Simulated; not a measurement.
Input file:

```yaml
crystal:
  periodic: [false, false, false]
  atoms:
    - {symbol: P, position_ang: [0.044961, 0.000000, 0.008696]}
    - {symbol: H, position_ang: [0.184031, 0.000000, -1.807989]}
    - {symbol: H, position_ang: [-0.863296, 1.078238, 0.008696]}
    - {symbol: H, position_ang: [-0.863296, -1.078238, 0.008696]}
    - {symbol: H, position_ang: [0.160911, 0.000000, 1.523364]}
basis:
  gaussian: {orbitals: 6-31G}
magnetization: {spin_polarized: true, initial_magnetization: 1}
hamiltonian: {pseudopotentials: {relativity: scalar}}
correlation: {method: mp2, electrons: valence}
```

```sh
$ dft run in.yaml --threads 1 --pin off --events-out ev --progress --plain --max-ram 2393MiB
```

The program prints:

```
271 factors; integrals over basis functions are off by at most 2.5e-4 eV
mean field evaluation 1: about -9349.2723 eV, gradient 6.9e0 eV
mean field evaluation 2: about -9349.2760 eV, gradient 6.9e0 eV
mean field evaluation 4: about -9349.9615 eV, gradient 1.2e0 eV
mean field evaluation 8: about -9350.0068 eV, gradient 8.3e-3 eV
mean field -9350.00678702 eV, -343.6064117609 hartree, gradient 1.4e-6 eV, S^2 0.795025; 0 other end points of the search recorded, 0 dependent functions left out
5 core orbitals not correlated: weight in the atoms' cores, before any rotation towards them, 1.000 or more for the frozen orbitals, at most 0.000 for the correlated occupied ones
reference -9350.00678702 eV, -343.6064117609 hartree; 5, 4 occupied and 11, 12 virtual orbitals, 271 factors
second order -1.82712658 eV of doubles, -0.00000000 eV of singles
Total energy: -9351.83391361 eV, -343.6735574243 hartree
Relativity: scalar
```

Ran on 1 thread of Intel Xeon Platinum 8259CL, shared host: 0.21 s wall, 0.08 GiB peak host memory.
